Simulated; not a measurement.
`C=C=CCF` + H₂O → `C=C=CO` + `CF`  (formal hydrolysis of a C–C bond)

Calculated with an electronic-structure code (gas phase, PBE0-D4/def2-TZVP geometries, no zero-point term in ΔE). CCSD(T)/CBS is the MP2 limit (def2-TZVPP, def2-QZVPP) plus CCSD(T) − MP2 in def2-TZVPP, frozen cores. This one scheme is used for every species. DFT in def2-TZVPP. B3LYP here is the variant with VWN-RPA as its local correlation; programs differ in this. HSE06 is defined as in plane-wave codes. One conformer a species, not always the lowest.

`C=C=CCF`:

```xyz
10

C    -0.600   -1.496    1.344
C    -0.308   -0.792    0.293
C    -0.022   -0.071   -0.753
C     0.465    1.336   -0.661
F     1.714    1.450   -1.253
H     0.146   -2.123    1.822
H    -1.597   -1.483    1.771
H    -0.144   -0.491   -1.748
H    -0.205    2.017   -1.195
H     0.550    1.653    0.381
```

H₂O:

```xyz
3

O     0.337    0.195   -0.007
H    -0.349    0.190   -0.678
H     0.012   -0.385    0.685
```

`C=C=CO`:

Cartesian coordinates in Å:
```
C 0.074 0.865 1.285
C -0.018 0.321 0.106
C -0.111 -0.214 -1.080
O -0.021 -1.540 -1.381
H -0.801 1.018 1.912
H 1.029 1.192 1.690
H -0.276 0.390 -1.965
H 0.124 -2.032 -0.567
```

`CF`:

Cartesian coordinates in Å:
```
C -0.037 -0.037 0.031
F 0.802 0.803 -0.665
H -0.416 -0.805 -0.647
H -0.869 0.544 0.436
H 0.521 -0.504 0.846
```

CCSD(T)/CBS gives +60.4 kJ/mol.

**Question.** Another level gave +49.7 kJ/mol. Which?
A. ωB97M-V/def2-TZVPP
B. HSE06/def2-TZVPP
C. MP2/def2-TZVPP
D. B3LYP/def2-TZVPP

**Answer.** B. HSE06 49.7, MP2/def2-TZVPP 61.6, ωB97M-V 54.3, B3LYP 45.4 kJ/mol.

Largest T1 diagnostic among the species: 0.013.

At CCSD(T), def2-SVP lies −19.1 kJ/mol from the extrapolated value and def2-TZVPP −4.2 kJ/mol. Leaving LDA and LC-ωPBE aside and taking each functional with its dispersion term where it has one, the values, not all of them listed here, spread over 10.5 kJ/mol, from BLYP-D4 to PBE-QIDH. LDA lies +3.2 kJ/mol from PBE without D4.

CCSD(T)/CBS has its own doubt, a few kJ/mol and more with outer-core shells, so smaller differences from it don't rank the levels.

Wall times of runs on species here (3 to 10 atoms): BLYP-D4/def2-TZVPP single point (4 runs), 0.2 to 1.8 s each on 2 to 4 threads; PBE0-D4/def2-TZVPP single point (4 runs), 0.2 to 2.2 s each on 2 to 4 threads; B97M-V/def2-TZVPP single point (4 runs), 0.55 to 7 s each on 2 to 4 threads; CCSD(T)/def2-QZVPP single point (2 runs), 1.4 to 16 s each on 2 threads; MP2/def2-QZVPP single point (2 runs), 15 to 19 s each on 2 to 4 threads; PBE0-D4/def2-TZVP vibrational analysis (4 runs), 0.8 s to 1.7 min each on 2 to 4 threads. The processor was Arm Neoverse V1 (where recorded). Some hosts were shared with other jobs. The program was a development build.
